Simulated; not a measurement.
Nudged elastic band run: C$_{2}$H$_{6}$Al, charge -1

Input:

```yaml
crystal:
  periodic: [false, false, false]
  atoms:
    - { symbol: C, position_ang: [-0.227658, 1.061898, -0.816303] }
    - { symbol: C, position_ang: [0.026338, -0.369424, -0.429967] }
    - { symbol: Al, position_ang: [0.268248, -1.118338, 1.238662] }
    - { symbol: H, position_ang: [-1.195318, 1.226543, -1.347221] }
    - { symbol: H, position_ang: [0.541453, 1.493123, -1.500138] }
    - { symbol: H, position_ang: [-0.253219, 1.731754, 0.063945] }
    - { symbol: H, position_ang: [0.066493, -1.043055, -1.306292] }
    - { symbol: H, position_ang: [0.535532, -2.714674, 1.461062] }
    - { symbol: H, position_ang: [0.23813, -0.267827, 2.636262] }
total_charge: -1
basis:
  gaussian: { orbitals: def2-SVP }
hamiltonian:
  xc: pbe0
  dispersion: d4
neb:
  order_check: false
  images: 9
  f_tol: 0.03
  max_iterations: 60
  final_atoms:
    - { symbol: C, position_ang: [0.01756824, 0.96341882, -0.22896877] }
    - { symbol: C, position_ang: [-0.24189123, -0.42582474, -0.86100509] }
    - { symbol: Al, position_ang: [0.22181612, -0.53025198, 1.0733268] }
    - { symbol: H, position_ang: [-0.85799132, 1.63297707, -0.20009203] }
    - { symbol: H, position_ang: [0.8877175, 1.50714374, -0.63267729] }
    - { symbol: H, position_ang: [0.47759384, -0.724961, -1.64115862] }
    - { symbol: H, position_ang: [-1.27059915, -0.59065102, -1.22207941] }
    - { symbol: H, position_ang: [1.70997092, -1.01920531, 1.53262117] }
    - { symbol: H, position_ang: [-0.9441859, -0.81264559, 2.18004325] }
  initial_path:
    images:
      - { positions_ang: [[-0.227658, 1.061898, -0.816303], [0.026338, -0.369424, -0.429967], [0.268248, -1.118338, 1.238662], [-1.195318, 1.226543, -1.347221], [0.541453, 1.493123, -1.500138], [-0.253219, 1.731754, 0.063945], [0.066493, -1.043055, -1.306292], [0.535532, -2.714674, 1.461062], [0.23813, -0.267827, 2.636262]] }
      - { positions_ang: [[-0.21970176, 1.09129956, -0.82030866], [0.06072326, -0.34574116, -0.455689], [0.23622654, -1.09039695, 1.22928343], [-1.20848046, 1.27134427, -1.22872013], [0.4542366, 1.49388327, -1.57219462], [-0.00493285, 1.55028833, 0.00151275], [-0.02475738, -1.01227902, -1.29823519], [0.68938739, -2.54724679, 1.53073229], [0.01729766, -0.41115152, 2.61362914]] }
      - { positions_ang: [[-0.21174553, 1.12070112, -0.82431433], [0.09510852, -0.32205833, -0.481411], [0.20420507, -1.06245589, 1.21990487], [-1.22164292, 1.31614554, -1.11021926], [0.3670202, 1.49464355, -1.64425124], [0.24335329, 1.36882267, -0.06091951], [-0.11600776, -0.98150305, -1.29017839], [0.84324279, -2.37981958, 1.60040259], [-0.20353468, -0.55447603, 2.59099627]] }
      - { positions_ang: [[-0.20378929, 1.15010268, -0.82831999], [0.12949378, -0.29837549, -0.507133], [0.17218361, -1.03451484, 1.2105263], [-1.23480537, 1.36094682, -0.9917184], [0.2798038, 1.49540382, -1.71630786], [0.49163944, 1.187357, -0.12335176], [-0.20725814, -0.95072707, -1.28212158], [0.99709818, -2.21239237, 1.67007288], [-0.42436702, -0.69780055, 2.56836341]] }
      - { positions_ang: [[-0.19583305, 1.17950424, -0.83232566], [0.16387905, -0.27469265, -0.532855], [0.14016214, -1.00657379, 1.20114773], [-1.24796783, 1.40574809, -0.87321753], [0.1925874, 1.4961641, -1.78836448], [0.73992559, 1.00589133, -0.18578401], [-0.29850852, -0.9199511, -1.27406477], [1.15095358, -2.04496516, 1.73974318], [-0.64519935, -0.84112506, 2.54573054]] }
      - { positions_ang: [[-0.18787681, 1.20890581, -0.83633132], [0.19826431, -0.25100981, -0.558577], [0.10814068, -0.97863274, 1.19176917], [-1.26113029, 1.45054936, -0.75471666], [0.105371, 1.49692437, -1.8604211], [0.98821174, 0.82442567, -0.24821627], [-0.3897589, -0.88917512, -1.26600797], [1.30480897, -1.87753795, 1.80941347], [-0.86603169, -0.98444958, 2.52309768]] }
      - { positions_ang: [[-0.1467878, 1.15980841, -0.71485881], [0.1102332, -0.2859728, -0.61906262], [0.13087577, -0.88895658, 1.16808069], [-1.18050249, 1.4870349, -0.64379173], [0.2618403, 1.49896824, -1.61487234], [0.88608816, 0.51454833, -0.52680474], [-0.56592695, -0.8294703, -1.25722226], [1.38584136, -1.70587142, 1.75405501], [-0.88166253, -0.95008878, 2.45448679]] }
      - { positions_ang: [[-0.10569879, 1.11071101, -0.5933863], [0.02220209, -0.32093578, -0.67954824], [0.15361085, -0.79928043, 1.14439222], [-1.0998747, 1.52352044, -0.53286681], [0.4183096, 1.50101212, -1.36932358], [0.78396458, 0.204671, -0.80539321], [-0.742095, -0.76976548, -1.24843655], [1.46687375, -1.53420489, 1.69869655], [-0.89729338, -0.91572798, 2.38587591]] }
      - { positions_ang: [[-0.06460978, 1.06161362, -0.47191379], [-0.06582902, -0.35589877, -0.74003385], [0.17634594, -0.70960428, 1.12070375], [-1.01924691, 1.56000598, -0.42194188], [0.5747789, 1.50305599, -1.12377481], [0.681841, -0.10520633, -1.08398168], [-0.91826305, -0.71006066, -1.23965084], [1.54790614, -1.36253837, 1.64333809], [-0.91292422, -0.88136718, 2.31726502]] }
      - { positions_ang: [[-0.02352077, 1.01251622, -0.35044128], [-0.15386012, -0.39086175, -0.80051947], [0.19908103, -0.61992813, 1.09701527], [-0.93861911, 1.59649152, -0.31101696], [0.7312482, 1.50509987, -0.87822605], [0.57971742, -0.41508367, -1.36257015], [-1.0944311, -0.65035584, -1.23086513], [1.62893853, -1.19087184, 1.58797963], [-0.92855506, -0.84700639, 2.24865413]] }
      - { positions_ang: [[0.01756824, 0.96341882, -0.22896877], [-0.24189123, -0.42582474, -0.86100509], [0.22181612, -0.53025198, 1.0733268], [-0.85799132, 1.63297707, -0.20009203], [0.8877175, 1.50714374, -0.63267729], [0.47759384, -0.724961, -1.64115862], [-1.27059915, -0.59065102, -1.22207941], [1.70997092, -1.01920531, 1.53262117], [-0.9441859, -0.81264559, 2.18004325]] }
```

Command:

```bash
$ dft run input.yaml --threads 1 --pin off --max-ram 2048MiB --backend cpu --events-out ev --progress --plain --runs-dir out
```

Output, in part (warnings, iteration lines):

```
NEB end point (image 0): max|allowed force component| = 9.172e-3 eV/Å (the criterion of neb.relax_end_points is 1.000e-2)
NEB end point (image 10): max|allowed force component| = 1.759e-2 eV/Å (the criterion of neb.relax_end_points is 1.000e-2)
NEB iter   1: max|band force component| = 1.534e1 eV/Å  barrier→ = 4.7210 eV  barrier← = 5.2231 eV  Δτ_max = 0.1996 Å  (265 SCF iters)
NEB iter   2: max|band force component| = 3.901e0 eV/Å  barrier→ = 3.5690 eV  barrier← = 4.0710 eV  Δτ_max = 0.2000 Å  (253 SCF iters)
NEB iter   3: max|band force component| = 1.479e0 eV/Å  barrier→ = 3.1960 eV  barrier← = 3.6980 eV  Δτ_max = 0.2000 Å  (246 SCF iters)
NEB iter   4: max|band force component| = 2.607e0 eV/Å  barrier→ = 3.0042 eV  barrier← = 3.5062 eV  Δτ_max = 0.0998 Å  (242 SCF iters)
NEB iter   5: max|band force component| = 9.632e-1 eV/Å  barrier→ = 2.8178 eV  barrier← = 3.3198 eV  Δτ_max = 0.1996 Å  (221 SCF iters)
NEB iter   6: max|band force component| = 2.660e0 eV/Å  barrier→ = 2.6664 eV  barrier← = 3.1684 eV  CI = image 6  Δτ_max = 0.1992 Å  (231 SCF iters)
NEB iter   7: max|band force component| = 2.591e0 eV/Å  barrier→ = 2.7297 eV  barrier← = 3.2318 eV  CI = image 6  Δτ_max = 0.2000 Å  (224 SCF iters)
NEB iter   8: max|band force component| = 2.508e0 eV/Å  barrier→ = 2.7900 eV  barrier← = 3.2921 eV  CI = image 6  Δτ_max = 0.2000 Å  (227 SCF iters)
NEB iter   9: max|band force component| = 2.234e0 eV/Å  barrier→ = 2.8626 eV  barrier← = 3.3646 eV  CI = image 6  Δτ_max = 0.2000 Å  (223 SCF iters)
NEB iter  10: max|band force component| = 1.677e0 eV/Å  barrier→ = 3.1897 eV  barrier← = 3.6917 eV  CI = image 6  Δτ_max = 0.1982 Å  (222 SCF iters)
NEB iter  11: max|band force component| = 7.291e-1 eV/Å  barrier→ = 3.3429 eV  barrier← = 3.8449 eV  CI = image 6  Δτ_max = 0.2000 Å  (226 SCF iters)
NEB iter  12: max|band force component| = 5.468e-1 eV/Å  barrier→ = 3.2605 eV  barrier← = 3.7625 eV  CI = image 6  Δτ_max = 0.0996 Å  (225 SCF iters)
NEB iter  13: max|band force component| = 3.429e-1 eV/Å  barrier→ = 3.2235 eV  barrier← = 3.7256 eV  CI = image 6  Δτ_max = 0.0997 Å  (220 SCF iters)
NEB iter  14: max|band force component| = 5.100e-1 eV/Å  barrier→ = 3.1991 eV  barrier← = 3.7012 eV  CI = image 6  Δτ_max = 0.0503 Å  (219 SCF iters)
NEB iter  15: max|band force component| = 4.057e-1 eV/Å  barrier→ = 3.1908 eV  barrier← = 3.6929 eV  CI = image 6  Δτ_max = 0.0500 Å  (215 SCF iters)
NEB iter  16: max|band force component| = 2.576e-1 eV/Å  barrier→ = 3.1840 eV  barrier← = 3.6860 eV  CI = image 6  Δτ_max = 0.0500 Å  (217 SCF iters)
NEB iter  17: max|band force component| = 2.298e-1 eV/Å  barrier→ = 3.1773 eV  barrier← = 3.6794 eV  CI = image 6  Δτ_max = 0.0998 Å  (216 SCF iters)
NEB iter  18: max|band force component| = 1.841e-1 eV/Å  barrier→ = 3.1629 eV  barrier← = 3.6649 eV  CI = image 6  Δτ_max = 0.0997 Å  (222 SCF iters)
NEB iter  19: max|band force component| = 2.068e-1 eV/Å  barrier→ = 3.1449 eV  barrier← = 3.6469 eV  CI = image 6  Δτ_max = 0.0500 Å  (219 SCF iters)
NEB iter  20: max|band force component| = 1.717e-1 eV/Å  barrier→ = 3.1344 eV  barrier← = 3.6365 eV  CI = image 6  Δτ_max = 0.0500 Å  (220 SCF iters)
NEB iter  21: max|band force component| = 2.729e-1 eV/Å  barrier→ = 3.1233 eV  barrier← = 3.6253 eV  CI = image 6  Δτ_max = 0.0500 Å  (220 SCF iters)
NEB iter  22: max|band force component| = 3.581e-1 eV/Å  barrier→ = 3.1116 eV  barrier← = 3.6136 eV  CI = image 6  Δτ_max = 0.0999 Å  (217 SCF iters)
NEB iter  23: max|band force component| = 5.092e-1 eV/Å  barrier→ = 3.0865 eV  barrier← = 3.5885 eV  CI = image 6  Δτ_max = 0.0998 Å  (219 SCF iters)
NEB iter  24: max|band force component| = 7.628e-1 eV/Å  barrier→ = 3.0583 eV  barrier← = 3.5603 eV  CI = image 6  Δτ_max = 0.1989 Å  (218 SCF iters)
NEB iter  25: max|band force component| = 1.045e0 eV/Å  barrier→ = 3.0208 eV  barrier← = 3.5228 eV  CI = image 6  Δτ_max = 0.1991 Å  (230 SCF iters)
NEB iter  26: max|band force component| = 7.174e-1 eV/Å  barrier→ = 2.9721 eV  barrier← = 3.4742 eV  CI = image 6  Δτ_max = 0.1980 Å  (232 SCF iters)
NEB iter  27: max|band force component| = 9.668e-1 eV/Å  barrier→ = 2.9209 eV  barrier← = 3.4229 eV  CI = image 6  Δτ_max = 0.1986 Å  (244 SCF iters)
NEB iter  28: max|band force component| = 1.201e0 eV/Å  barrier→ = 2.8749 eV  barrier← = 3.3769 eV  CI = image 6  Δτ_max = 0.1972 Å  (241 SCF iters)
NEB iter  29: max|band force component| = 1.586e0 eV/Å  barrier→ = 2.8158 eV  barrier← = 3.3178 eV  CI = image 6  Δτ_max = 0.1986 Å  (243 SCF iters)
NEB iter  30: max|band force component| = 1.686e0 eV/Å  barrier→ = 2.7511 eV  barrier← = 3.2532 eV  CI = image 6  Δτ_max = 0.1999 Å  (242 SCF iters)
NEB iter  31: max|band force component| = 8.814e-1 eV/Å  barrier→ = 2.6762 eV  barrier← = 3.1782 eV  CI = image 6  Δτ_max = 0.2000 Å  (242 SCF iters)
NEB iter  32: max|band force component| = 7.980e-1 eV/Å  barrier→ = 2.6115 eV  barrier← = 3.1136 eV  CI = image 6  Δτ_max = 0.2000 Å  (242 SCF iters)
NEB iter  33: max|band force component| = 1.052e0 eV/Å  barrier→ = 2.5548 eV  barrier← = 3.0568 eV  CI = image 6  Δτ_max = 0.1010 Å  (247 SCF iters)
NEB iter  34: max|band force component| = 1.042e0 eV/Å  barrier→ = 2.5232 eV  barrier← = 3.0252 eV  CI = image 6  Δτ_max = 0.1003 Å  (229 SCF iters)
NEB iter  35: max|band force component| = 1.336e0 eV/Å  barrier→ = 2.4920 eV  barrier← = 2.9940 eV  CI = image 6  Δτ_max = 0.1002 Å  (241 SCF iters)
NEB iter  36: max|band force component| = 1.651e0 eV/Å  barrier→ = 2.4778 eV  barrier← = 2.9798 eV  CI = image 6  Δτ_max = 0.1000 Å  (229 SCF iters)
NEB iter  37: max|band force component| = 1.665e0 eV/Å  barrier→ = 2.4695 eV  barrier← = 2.9715 eV  CI = image 6  Δτ_max = 0.2000 Å  (230 SCF iters)
NEB iter  38: max|band force component| = 1.940e0 eV/Å  barrier→ = 2.4676 eV  barrier← = 2.9696 eV  CI = image 6  Δτ_max = 0.2000 Å  (225 SCF iters)
NEB iter  39: max|band force component| = 2.145e0 eV/Å  barrier→ = 2.4666 eV  barrier← = 2.9686 eV  CI = image 6  Δτ_max = 0.1997 Å  (233 SCF iters)
NEB iter  40: max|band force component| = 1.402e0 eV/Å  barrier→ = 2.4659 eV  barrier← = 2.9679 eV  CI = image 6  Δτ_max = 0.1996 Å  (228 SCF iters)
NEB iter  41: max|band force component| = 1.383e0 eV/Å  barrier→ = 2.4656 eV  barrier← = 2.9677 eV  CI = image 6  Δτ_max = 0.1944 Å  (228 SCF iters)
NEB iter  42: max|band force component| = 1.287e0 eV/Å  barrier→ = 2.4655 eV  barrier← = 2.9676 eV  CI = image 6  Δτ_max = 0.2000 Å  (217 SCF iters)
NEB iter  43: max|band force component| = 1.106e0 eV/Å  barrier→ = 2.4655 eV  barrier← = 2.9676 eV  CI = image 6  Δτ_max = 0.2000 Å  (227 SCF iters)
NEB iter  44: max|band force component| = 6.078e-1 eV/Å  barrier→ = 2.4655 eV  barrier← = 2.9676 eV  CI = image 6  Δτ_max = 0.2000 Å  (231 SCF iters)
NEB iter  45: max|band force component| = 8.058e-1 eV/Å  barrier→ = 2.4655 eV  barrier← = 2.9676 eV  CI = image 6  Δτ_max = 0.1006 Å  (227 SCF iters)
NEB iter  46: max|band force component| = 6.374e-1 eV/Å  barrier→ = 2.4655 eV  barrier← = 2.9676 eV  CI = image 6  Δτ_max = 0.1027 Å  (216 SCF iters)
NEB iter  47: max|band force component| = 6.892e-1 eV/Å  barrier→ = 2.4655 eV  barrier← = 2.9676 eV  CI = image 6  Δτ_max = 0.0999 Å  (215 SCF iters)
NEB iter  48: max|band force component| = 7.649e-1 eV/Å  barrier→ = 2.4655 eV  barrier← = 2.9676 eV  CI = image 6  Δτ_max = 0.0502 Å  (214 SCF iters)
NEB iter  49: max|band force component| = 9.032e-1 eV/Å  barrier→ = 2.4655 eV  barrier← = 2.9676 eV  CI = image 6  Δτ_max = 0.0501 Å  (214 SCF iters)
NEB iter  50: max|band force component| = 1.033e0 eV/Å  barrier→ = 2.4655 eV  barrier← = 2.9676 eV  CI = image 6  Δτ_max = 0.0998 Å  (208 SCF iters)
NEB iter  51: max|band force component| = 1.284e0 eV/Å  barrier→ = 2.4655 eV  barrier← = 2.9676 eV  CI = image 6  Δτ_max = 0.1996 Å  (216 SCF iters)
NEB iter  52: max|band force component| = 1.531e0 eV/Å  barrier→ = 2.4655 eV  barrier← = 2.9676 eV  CI = image 6  Δτ_max = 0.1988 Å  (225 SCF iters)
NEB iter  53: max|band force component| = 1.788e0 eV/Å  barrier→ = 2.4655 eV  barrier← = 2.9676 eV  CI = image 6  Δτ_max = 0.1984 Å  (226 SCF iters)
NEB iter  54: max|band force component| = 1.797e0 eV/Å  barrier→ = 2.4655 eV  barrier← = 2.9676 eV  CI = image 6  Δτ_max = 0.1998 Å  (213 SCF iters)
NEB iter  55: max|band force component| = 1.690e0 eV/Å  barrier→ = 2.4655 eV  barrier← = 2.9676 eV  CI = image 6  Δτ_max = 0.1988 Å  (214 SCF iters)
NEB iter  56: max|band force component| = 1.351e0 eV/Å  barrier→ = 2.4655 eV  barrier← = 2.9676 eV  CI = image 6  Δτ_max = 0.2000 Å  (215 SCF iters)
NEB iter  57: max|band force component| = 1.599e0 eV/Å  barrier→ = 2.4655 eV  barrier← = 2.9676 eV  CI = image 6  Δτ_max = 0.1003 Å  (214 SCF iters)
NEB iter  58: max|band force component| = 6.868e-1 eV/Å  barrier→ = 2.4655 eV  barrier← = 2.9676 eV  CI = image 6  Δτ_max = 0.2000 Å  (209 SCF iters)
NEB iter  59: max|band force component| = 8.231e-1 eV/Å  barrier→ = 2.4655 eV  barrier← = 2.9676 eV  CI = image 6  Δτ_max = 0.1005 Å  (194 SCF iters)
NEB iter  60: max|band force component| = 3.058e-1 eV/Å  barrier→ = 2.4655 eV  barrier← = 2.9676 eV  CI = image 6  Δτ_max = 0.1971 Å  (191 SCF iters)
Error: NEB band did not converge after 60 iterations: max|band force component| = 3.06e-1 eV/Å (threshold 3.0e-2); raise `neb.max_iterations` in a new run, which can start from the last band evaluated (`neb.initial_path`, with `crystal.atoms` and `neb.final_atoms` set to its first and last images), …
```

It did not converge within its limit. The band didn't meet its force threshold, so its energies are provisional: the largest band force was still 0.31 eV/Å, and over the last iterations the top stayed at 2.47 eV. Neighbouring images lie up to 4.2 Å apart, so the band is torn or far too coarse. Inner images lie below an end point, which means an intermediate or an end that isn't the lowest structure nearby. The orbitals stay closed-shell, which can raise the energy where a bond breaks towards radicals; this wasn't checked here. Limits of this set-up: an anion without diffuse functions, the dipole of an ion depends on the origin.

Final band (atoms are numbered from 1 in the order of the input):

| image | path coordinate (Å) | energy (kJ/mol) | C1–H6 (Å) | C1–Al3 (Å) | C2–H6 (Å) |
| --- | --- | --- | --- | --- | --- |
| 0 | 0.00 | 0.0 | 1.11 | 3.04 | 2.18 |
| 1 | 1.81 | 12.4 | 1.11 | 3.03 | 2.23 |
| 2 | 3.62 | 53.2 | 1.12 | 3.19 | 2.19 |
| 3 | 5.42 | 53.7 | 1.11 | 3.19 | 2.21 |
| 4 | 7.23 | 11.5 | 1.11 | 3.07 | 2.21 |
| 5 | 9.04 | 0.4 | 1.12 | 3.02 | 2.22 |
| 6 | 10.85 | 237.9 | 1.43 | 3.19 | 1.22 |
| 7 | 15.02 | -59.6 | 3.98 | 3.16 | 3.20 |
| 8 | 19.23 | 117.7 | 2.17 | 3.34 | 1.12 |
| 9 | 23.39 | 116.5 | 2.14 | 3.69 | 1.09 |
| 10 | 27.56 | -48.4 | 2.25 | 1.99 | 1.10 |

The run took 18 min on 1 thread of Arm Neoverse V2, on a shared host, peak memory 0.17 GiB.
